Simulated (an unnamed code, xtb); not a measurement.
Two isomers of C3H6N2

We compare I, `[H]/N=C/C=N/C`, a singlet, with II, `C=C/C=N/N`, a singlet. Both are isolated molecules in the gas phase, relaxed with PBE-D3(BJ)/def2-SVP; the shapes shown needn't be the lowest conformers.

I (Å):

```xyz
11

C    -0.7756   -0.8894    2.1609
C    -1.7835   -0.3897    0.1073
C    -1.7942    0.2024   -1.2417
N    -0.7416   -0.2959    0.8492
N    -2.8425    0.1045   -1.9794
H     0.0531   -1.6248    2.2512
H    -0.5638   -0.1071    2.9219
H    -1.7372   -1.3955    2.4219
H    -2.7268   -0.9075    0.4147
H    -0.8421    0.7118   -1.5230
H    -2.6774    0.5729   -2.8877
```

II (Å):

```
atom    x (Å)    y (Å)    z (Å)
   C   0.6388   2.4566   1.0065
   C   0.0205   1.6163   0.1426
   C  -1.1331   0.8041   0.4671
   N  -1.6695   0.0239  -0.4257
   N  -2.6970  -0.7577  -0.0726
   H   1.5122   3.0522   0.7035
   H   0.2872   2.5714   2.0453
   H   0.3859   1.5108  -0.8934
   H  -1.5460   0.8657   1.5036
   H  -3.2360  -0.5225   0.7768
   H  -3.2567  -1.0852  -0.8607
```

Quicker runs give these differences E(II) − E(I): GFN2-xTB +0.380 eV; HF/STO-3G +0.767 eV (at GFN2-xTB geometries); r2SCAN-D4/def2-SVP +0.428 eV (at GFN2-xTB geometries).

Task: Estimate E(II) − E(I) at the level CCSD(T)/def2-SVP + ΔMP2/def2-TZVPP.

Result: Calculated at CCSD(T)/def2-SVP + ΔMP2/def2-TZVPP: E(II) − E(I) = +0.680 eV, so structure I lies lower.

Level by level:

```csv
level,geometry,E(II) − E(I) (eV),departure from the last row (eV),"job, with rough time for the two"
GFN2-xTB,GFN2-xTB,+0.380,−0.301,optimisation
HF/STO-3G,GFN2-xTB,+0.767,+0.087,"single point, 0.38 s"
r2SCAN-D4/def2-SVP,GFN2-xTB,+0.428,−0.252,"single point, 2.7 s"
PBE-D3(BJ)/def2-SVP,PBE-D3(BJ)/def2-SVP,+0.392,−0.288,"optimisation, 16 s"
HF/def2-SVP,PBE-D3(BJ)/def2-SVP,+0.810,+0.130,part of the CCSD(T) run
MP2/def2-SVP,PBE-D3(BJ)/def2-SVP,+0.709,+0.029,part of the CCSD(T) run
CCSD(T)/def2-SVP,PBE-D3(BJ)/def2-SVP,+0.730,+0.050,single point
CCSD(T)/def2-SVP + ΔMP2/def2-TZVPP,PBE-D3(BJ)/def2-SVP,+0.680,,"single point, 33 s"
```

As drawn, II has 1 C=C, 1 N–N, 1 N–H in place of 1 C=N, 1 C–N, 1 C–H.

The levels shown agree on the order. The largest departure from CCSD(T)/def2-SVP + ΔMP2/def2-TZVPP is that of GFN2-xTB, 0.301 eV. The last row adds to CCSD(T) the change of the MP2 difference between the two basis sets, here −0.050 eV.

With harmonic frequencies from PBE-D3(BJ)/def2-SVP (ideal gas, rigid rotor, one conformer each, 298.15 K, 1 atm): on the last row, ΔE + ΔZPE = +0.685, ΔH = +0.684, ΔG = +0.694 eV.

The correlated steps freeze 5 core orbitals. Mirror images aren't counted in ΔG. Codes used: unnamed code, xtb 6.7.1; the last row on 2 threads of Intel(R) Xeon(R) Processor @ 2.70GHz on a shared host.
